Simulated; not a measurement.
Species: C4H6B (charge 0, doublet). It need not be the lowest isomer of its formula. 
Coordinates optimised at B3LYP-D3(BJ)/def2-TZVP:
SMILES: B(C#C)(C)[CH2]
```xyz
11

C      2.2803    -0.1283    -0.1524
C      1.0777    -0.0369    -0.0660
B     -0.4384     0.0764     0.0424
C     -1.0307     1.4358     0.4175
C     -1.3310    -1.1877    -0.2305
H      3.3378    -0.2091    -0.2284
H     -2.1000     1.5980     0.5147
H     -0.4225     2.3137     0.6076
H     -2.4012    -1.0026    -0.1274
H     -1.0554    -2.0030     0.4472
H     -1.1440    -1.5768    -1.2372
```
Charge 0, spin multiplicity 2.


Property: enthalpy of formation at 298 K (from the atomisation energy, B3LYP-D3(BJ)/def2-TZVP harmonic zero-point and thermal terms from the program, and the atoms' enthalpies of formation in the G2/97 table, which holds older values for B and Si; no spin-orbit terms, and no core term in the frozen-core levels), in kJ/mol. Valence correlation only, unless marked. UHF or UKS for open shells. No spin-orbit coupling. Non-relativistic. The coupled-cluster limit lacks core correlation, which all-electron functionals hold. CBS marks a two-point X^-3 extrapolation of the correlation energy; Hartree-Fock from the larger set.

```tsv
level	program	enthalpy of formation at 298 K (kJ/mol)
HF/STO-3G	unnamed code	616.6
HF/cc-pVTZ	unnamed code	1403.7
B97M-V/def2-TZVPD	unnamed code	295.3
PBE0/6-31G*	unnamed code	283.1
r2SCANh/def2-TZVPD	unnamed code	310.5
SCS-MP2/STO-3G	unnamed code	114.4
SCS-MP2/6-31G	unnamed code	852.1
```

Q: Estimate the value at CCSD(T)/CBS(cc-pVTZ,cc-pVQZ) as computed with an electronic-structure code.

A: 341.6 kJ/mol, so SCS-MP2/6-31G differs from it by 510.5 kJ/mol.
